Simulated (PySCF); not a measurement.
Gas-phase reaction: CH3COOH + 6 CO = 2 C2H2 (acetylene) + 4 CO2

Energies from PySCF, thermal terms from the rigid-rotor harmonic-oscillator model, ideal gas at 1 bar. Table values come from the NASA 1993 polynomials. † marks an energy on the PBE0/def2-TZVP geometry and frequencies. MP2 and CCSD(T) freeze the core. All species are closed-shell singlets. MP2 isn't extrapolated to the basis-set limit; its ΔH°(298 K) is -61.1 kJ in def2-SVP and -81.2 kJ in def2-TZVPP. CCSD(T) isn't extrapolated to the basis-set limit; its ΔH°(298 K) is 34.6 kJ in def2-SVP and 14.3 kJ in def2-TZVPP. The harmonic model lacks anharmonicity and excited electronic states, which grow with temperature; levels with a mode under 35 cm⁻¹ are left out. Internal rotation in CH3COOH is treated as a harmonic vibration of one conformer, which makes the entropy rough.

log10 K (1 bar standard state):

| T (K) | table | BLYP/def2-TZVP† | CCSD(T)/def2-SVP† | CCSD(T)/def2-TZVPP† | M06-2X/def2-TZVP† | MP2/def2-SVP† |
|---|---|---|---|---|---|---|
| 600 | -9.1 | 0.4 | -14.4 | -12.7 | -9.1 | -6.1 |
| 1400 | -9.8 | -6.0 | -12.4 | -11.7 | -10.1 | -8.9 |
| 1600 | -9.8 | -6.6 | -12.2 | -11.5 | -10.2 | -9.1 |
| 1800 | -9.8 | -7.0 | -12.0 | -11.4 | -10.2 | -9.2 |
| 2000 | -9.8 | -7.4 | -11.8 | -11.3 | -10.2 | -9.3 |
Ten kJ in ΔG° is worth 0.87 decades in K at 600 K and 0.26 at 2000 K.
